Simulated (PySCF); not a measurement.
Lewis adducts of Al(CH3)3. Gas-phase values, no solvent. One relaxed conformer stands for each flexible species; it need not be the lowest. Strings in code marks are SMILES.

The S1–T1 gap (TDA) from two functionals at the same geometries (PBE0-D3(BJ)/def2-SVP), both in PySCF: PBE-D3(BJ)/def2-TZVP and M06-2X/def2-TZVP. Excitations are Tamm–Dancoff values on a coarser integration grid. The basis has no diffuse functions, so Rydberg states are missing or too high.

| species | PBE-D3(BJ)/def2-TZVP (eV) | M06-2X/def2-TZVP (eV) |
|---|---|---|
| adduct with H2O ([Al(CH3)3(H2O)]) | 0.08 | 0.14 |
| free base N(CH3)3 | 0.18 | 0.12 |
| adduct with H2S | 0.03 | 0.36 |
| free base CH3OH | 0.35 | 0.35 |
| adduct with S(CH3)2 ([Al(CH3)3(S(CH3)2)]) | 0.05 | 0.38 |
| free base S(CH3)2 | 0.51 | 0.40 |

Over these rows, drawn at random from the members with no instability flagged (it was tested for open shells, ions and some series alone), PBE minus M06-2X: mean -0.09 eV, from -0.34 eV to +0.11 eV.
